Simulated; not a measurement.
Breaking the C1–N2 bond in CH5N (SMILES CN) (multiplicity 1 held, fragments rigid). Energies count from the point at 1.462 Å.
Geometry at that point (charge 0, multiplicity 1):
```xyz
7

C     -0.7001     0.0675     0.0714
N      0.7368    -0.0489    -0.1749
H     -1.2330    -0.6314    -0.5754
H     -1.0303     1.0721    -0.1979
H     -1.0141    -0.1246     1.1067
H      1.0662    -0.9784     0.0564
H      1.2540     0.5997     0.4061
```

| level | energy at R = 4.680 Å (kcal/mol) | cost |
|---|---|---|
| U-HF/cc-pVDZ | 65.55 | - |
| R-MP2/cc-pVDZ | 81.33 | - |
| U-MP2/cc-pVDZ | 100.31 | - |
| R-SCS-MP2/cc-pVDZ | 59.87 | - |
| U-SCS-MP2/cc-pVDZ | 97.96 | - |
| R-CCSD/cc-pVDZ | 117.57 | - |
| R-CCSD(T)/cc-pVDZ | 79.35 | - |
| U-CCSD(T)/cc-pVDZ | 95.15 | - |
| R-CCSDT/cc-pVDZ | 95.65 | - |
| R-CCSDT(Q)/cc-pVDZ | 94.41 | - |
| CASSCF(2,2)/cc-pVDZ | 81.07 | - |
| FIC-NEVPT4(SD) on CASSCF(2,2)/cc-pVDZ | 93.82 | ×1 |
| FIC-MRCISD on CASSCF(2,2)/cc-pVDZ | 92.95 | - |
| FIC-MRCISD+Q on CASSCF(2,2)/cc-pVDZ | 94.03 | ×1 |

The rows run from 59.87 (R-SCS-MP2/cc-pVDZ) to 117.57 kcal/mol (R-CCSD/cc-pVDZ). At this distance one closed-shell determinant is a poor reference: R-CCSD ends too high and R-CCSD(T), like R-MP2 and R-SCS-MP2, falls too low, which is a failure of these methods and not the bond's true energy (R-CCSDT(Q) gives 94.41 and FIC-MRCISD+Q 94.03 kcal/mol). In cc-pVDZ the value moves U-HF 65.55, U-MP2 100.31, U-CCSD(T) 95.15, a shift of 29.61 from U-HF to U-CCSD(T).

Restricted levels (R-, RO-) in cc, def2 and unpolarised 6-31G sets keep to the state of the molecule at rest. Unrestricted levels (U-) break spin symmetry where that is lower. Active spaces are followed from a long bond inwards. Levels need not reach the same state.

Cores are frozen in the correlated methods.

Doubts at one or more of the structures used: a spin-contaminated determinant (U-HF/cc-pVDZ, U-MP2/cc-pVDZ, U-SCS-MP2/cc-pVDZ, U-CCSD(T)/cc-pVDZ); a restricted determinant that unrestricted orbitals would lower (R-MP2/cc-pVDZ, R-SCS-MP2/cc-pVDZ, R-CCSD/cc-pVDZ, R-CCSD(T)/cc-pVDZ, R-CCSDT/cc-pVDZ, R-CCSDT(Q)/cc-pVDZ); other coupled-cluster roots lie near (R-CCSD/cc-pVDZ, R-CCSD(T)/cc-pVDZ, R-CCSDT/cc-pVDZ, R-CCSDT(Q)/cc-pVDZ).

Programs: an electronic-structure code (Gaussian orbitals). Values without a source in brackets are computed.

Costs are rough ratios of core time to FIC-NEVPT4(SD) on CASSCF(2,2)/cc-pVDZ (about 1.2 s over the structures, on one shared machine); a dash marks a level with no comparable run of its own.

The program is an electronic-structure code.
